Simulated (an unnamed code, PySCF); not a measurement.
Species: ethynyl(dimethyl)borane, C₄H₇B, net charge 0, singlet state. SMILES: C#CB(C)C
Geometry: optimised at B3LYP-D3(BJ)/def2-TZVP (unnamed code).


Quantity: enthalpy of formation at 298 K (from the atomisation energy, B3LYP-D3(BJ)/def2-TZVP harmonic zero-point and thermal terms from PySCF, and the atoms' enthalpies of formation in the G2/97 table, which holds older values for B and Si; no spin-orbit terms, and no core term in the frozen-core levels), in kcal/mol. Valence correlation only, unless marked. UHF or UKS for open shells. No spin-orbit coupling. Non-relativistic. The coupled-cluster limit lacks core correlation, which all-electron functionals hold. Basis-set limits of correlation are two-point, X^-3; Hartree-Fock from the larger set.

| level | program | enthalpy of formation at 298 K (kcal/mol) | minus last row |
|---|---|---|---|
| HF/STO-3G | unnamed code | 102.7 | 64.3 |
| revPBE-D3(BJ)/def2-TZVPD | unnamed code + dftd3 | 36.8 | -1.6 |
| B3LYP-D3(BJ)/def2-TZVPD | unnamed code + dftd3 | 30.1 | -8.3 |
| r2SCAN0-D4/def2-TZVPD | unnamed code + dftd4 | 42.7 | 4.3 |
| RI-MP2/cc-pVQZ | unnamed code | 26.7 | -11.7 |
| SCS-MP2/6-31G* | unnamed code | 121.6 | 83.2 |
| SCS-MP2/aug-cc-pVDZ | unnamed code | 102.5 | 64.1 |
| SCS-MP2/aug-cc-pVQZ | unnamed code | 30.5 | -7.9 |
| CCSD(T)/CBS(cc-pVTZ,cc-pVQZ) | unnamed code | 38.0 | -0.4 |
| CCSD(T)/CBS(aug-cc-pVTZ,aug-cc-pVQZ) | unnamed code | 38.4 | 0.0 |
